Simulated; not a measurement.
The input, for the program:

```yaml
crystal:
  periodic: [false, false, false]
  atoms:
    - {symbol: Si, position_ang: [0.000000, 0.000000, 0.153800]}
    - {symbol: P, position_ang: [0.000000, 0.000000, -1.790600]}
    - {symbol: H, position_ang: [0.000000, 0.000000, 1.636800]}
basis:
  gaussian: {orbitals: STO-3G}
total_charge: 1
correlation: {active_space: {window: {electrons: 3, orbitals: 3}}}
scf: {lower_state_search: off}
magnetization: {spin_polarized: true, initial_magnetization: 1}
```

```sh
$ dft run in.yaml --threads 1 --pin off --events-out ev --progress --plain --max-ram 2393MiB
```

(1) How does this run end?

Results:

(1) Refused. The input was made wrong on purpose (active space on unrestricted orbitals), so the run isn't a sound calculation of what was asked.
```
Error: invalid value for `correlation.active_space`: it starts from restricted Hartree–Fock orbitals; set hamiltonian.xc: hf without magnetization.spin_polarized
```

Timing: the run behind this (3 atoms in its input) lasted 0.03 s of wall time on one thread of Intel Xeon at 2.5 GHz. The host was shared, and the program was a development build.
